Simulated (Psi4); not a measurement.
# PHF2 (difluorophosphine): M06-L/def2-TZVPP

Aim: the vertical ionisation energy of PHF2 (difluorophosphine) at M06-L/def2-TZVPP, from 2 runs. 

The results are computed with Psi4 1.11.

1 further run of the same task is left out (set aside as unsound or not needed).

### Step 1. Starting point

PHF2 has 4 atoms, charge 0, and is taken as a singlet. As SMILES, `FPF`. The shape is that of a GFN2-xTB optimisation.

Bond lengths: F1–P2 1.617 Å, P2–F3 1.617 Å, P2–H4 1.418 Å. Angles: F1–P2–F3 94.7°, F1–P2–H4 92.6°, F3–P2–H4 92.6°.

### Step 2. Energy and forces at M06-L/def2-TZVPP

Input file input.in:

```
memory 1600 mb

molecule {
  0 1
  F      2.26899416     1.14116781    -0.46118766
  P     -0.03930630    -0.81828921    -0.86927402
  F     -2.22451000     1.25757494    -0.36970602
  H     -0.00517785    -1.58045355     1.70016770
  units bohr
  symmetry c1
  no_reorient
  no_com
}

set basis def2-TZVPP
set reference rks
set puream true
set e_convergence 1e-09
set d_convergence 1e-08
set scf_type pk
set dft_radial_points 99
set dft_spherical_points 590

result, w = gradient('m06-l', return_wfn=True)
oeprop(w, 'QUADRUPOLE', 'MULLIKEN_CHARGES', 'WIBERG_LOWDIN_INDICES', title='M06-L')
```

Started as:

```bash
$ psi4 -i input.in -o input.out -n 1
```

input.out, cut to the lines that bear on the results:

```text
[...]
  Running in c1 symmetry.
[...]
  Nuclear repulsion =  116.320293543093484
[...]
  Multiplicity = 1
[...]
  Nalpha       = 17
  Nbeta        = 17
[...]
    Number of basis functions: 118
[...]
   @RKS iter   1:  -541.67142181027373   -2.70966e-01   4.66169e-03 DIIS/ADIIS
[...]
   @RKS iter  12:  -541.74734839877317    0.00000e+00   2.05506e-09 DIIS
[...]
    Orbital Energies [Eh]
    ---------------------
    Doubly Occupied:
       1A    -76.858900     2A    -24.512352     3A    -24.512309
       4A     -6.603624     5A     -4.717969     6A     -4.714955
       7A     -4.707137     8A     -1.207313     9A     -1.177645
      10A     -0.618325    11A     -0.483836    12A     -0.468711
      13A     -0.438849    14A     -0.393916    15A     -0.381224
      16A     -0.377096    17A     -0.263399
[...]
  @RKS Final Energy:  -541.74734839877317
   => Energetics <=
    Nuclear Repulsion Energy =            116.3202935430934843
    One-Electron Energy =                -982.8993942017516474
    Two-Electron Energy =                 369.4340738218748470
    DFT Exchange-Correlation Energy =     -44.6023215619898394
    Empirical Dispersion Energy =           0.0000000000000000
    VV10 Nonlocal Energy =                  0.0000000000000000
    Total Energy =                       -541.7473483987731697
[...]
  -Total Gradient:
     Atom            X                  Y                   Z
    ------   -----------------  -----------------  -----------------
       1        0.005492354516     0.012448126263     0.007309720904
       2       -0.001155537690    -0.032805928596    -0.013139637300
       3       -0.004551058508     0.012741682036     0.007458433726
       4        0.000215455393     0.007682009679    -0.001669641910
[...]
 Multipole Moments:
 ------------------------------------------------------------------------------------
     Multipole            Electronic (a.u.)      Nuclear  (a.u.)        Total (a.u.)
 ------------------------------------------------------------------------------------
 L = 1.  Multiply by 2.5417464519 to convert [e a0] to [Debye]
 Dipole X            :          0.1795855           -0.1944149           -0.0148294
 Dipole Y            :         -8.3347339            7.7338931           -0.6008408
 Dipole Z            :         18.8600638          -18.8169857            0.0430781
 Magnitude           :                                                    0.6025656
 L = 2.  Multiply by 1.3450342976 to convert [e a0^2] to [Debye ang]
 Quadrupole XX       :       -108.9455212           90.8942147          -18.0513065
 Quadrupole XY       :          1.4066239           -1.3830222            0.0236017
[...]
  Mulliken Charges: (a.u.)
   Center  Symbol    Alpha    Beta     Spin     Total
       1     F     4.65473  4.65473  0.00000 -0.30947
       2     P     7.21324  7.21324  0.00000  0.57352
       3     F     4.65471  4.65471  0.00000 -0.30942
       4     H     0.47732  0.47732  0.00000  0.04537
   Total alpha = 17.00000, Total beta = 17.00000, Total charge =  0.00000
  Wiberg Bond Indices using Orthogonal Lowdin Orbitals:
[...]
```

Run time: 69 s. Hardware: 1 thread of Intel Xeon at 2.70GHz, shared host; peak memory 0.71 GiB.

### Step 3. The doublet cation

Input file calc.dat:

```
memory 1600 MB

molecule {
  1 2
  F
  P 1 1.616743
  F 2 1.616712 1 94.74837
  H 2 1.418362 3 92.61156 1 92.79116
  units angstrom
  symmetry c1
  no_reorient
  no_com
}

set reference uks
set puream true
set e_convergence 1e-09
set d_convergence 1e-08
set scf_type pk
set dft_radial_points 99
set dft_spherical_points 590
set maxiter 200

e, wfn = gradient('m06-l/def2-TZVPP', return_wfn=True)
oeprop(wfn, 'DIPOLE', 'LOWDIN_CHARGES', 'WIBERG_LOWDIN_INDICES', title='M06-L')
print_variables()
```

Started as:

```bash
$ psi4 -n 1 calc.dat calc.out
```

calc.out, cut to the lines that bear on the results:

```text
[...]
  Running in c1 symmetry.
[...]
  Nuclear repulsion =  116.320287340237300
[...]
  Multiplicity = 2
[...]
  Nalpha       = 17
  Nbeta        = 16
[...]
    Number of basis functions: 118
[...]
   @UKS iter   1:  -541.26793072293685    1.32527e-01   4.23858e-03 ADIIS/DIIS
[...]
   @UKS iter  13:  -541.34619778437730   -1.81899e-12   6.95840e-09 DIIS
[...]
   @S^2 Observed:                7.547163706E-01
[...]
  @UKS Final Energy:  -541.34619778437730
   => Energetics <=
    Nuclear Repulsion Energy =            116.3202873402373001
    One-Electron Energy =                -972.2871956866413257
    Two-Electron Energy =                 358.8393289605626819
    DFT Exchange-Correlation Energy =     -44.2186183985360017
    Empirical Dispersion Energy =           0.0000000000000000
    VV10 Nonlocal Energy =                  0.0000000000000000
    Total Energy =                       -541.3461977843772956
[...]
  -Total Gradient:
     Atom            X                  Y                   Z
    ------   -----------------  -----------------  -----------------
       1       -0.012951704315    -0.016583171063    -0.055701324393
       2        0.016017170333     0.088753984783     0.081707468906
       3       -0.012914687425    -0.056909704740    -0.011925447907
       4        0.009911478825    -0.015210509326    -0.014034472186
[...]
 Multipole Moments:
 ------------------------------------------------------------------------------------
     Multipole            Electronic (a.u.)      Nuclear  (a.u.)        Total (a.u.)
 ------------------------------------------------------------------------------------
 L = 1.  Multiply by 2.5417464519 to convert [e a0] to [Debye]
 Dipole X            :          1.0629931           -1.3648141           -0.3018210
 Dipole Y            :          0.2875123            0.7698549            1.0573672
 Dipole Z            :          0.2655297            0.7074877            0.9730173
 Magnitude           :                                                    1.4682929
[...]
```

Run time: 1.8 min. Hardware: 1 thread of Intel Xeon at 2.70GHz, shared host; peak memory 0.71 GiB.

### Step 4. Outcome

At M06-L/def2-TZVPP:

| quantity | value |
| --- | --- |
| singlet PHF2: total energy | -541.74735 Eh |
| singlet PHF2: dipole moment | 1.53 D |
| singlet PHF2: HOMO energy | -7.17 eV |
| singlet PHF2: LUMO energy | -1.49 eV |
| singlet PHF2: HOMO–LUMO gap | 5.68 eV |
| singlet PHF2: largest force on an atom | 1.818 eV/Å |
| doublet cation: total energy | -541.34620 Eh |
| doublet cation: HOMO energy (highest over α and β) | -16.37 eV |
| doublet cation: LUMO energy (lowest over α and β) | -14.62 eV |
| doublet cation: ⟨S²⟩ | 0.755 |
| doublet cation: largest force on an atom | 6.258 eV/Å |
| vertical ionisation energy (to the doublet cation) | 10.916 eV |

Removing an electron at fixed nuclei costs 10.92 eV (252 kcal/mol). The largest force (singlet PHF2) is 1.82 eV/Å: the shape isn't a stationary point for this species at this level. The negative HOMO energy of the first species, 7.17 eV, lies 3.75 eV below that difference.
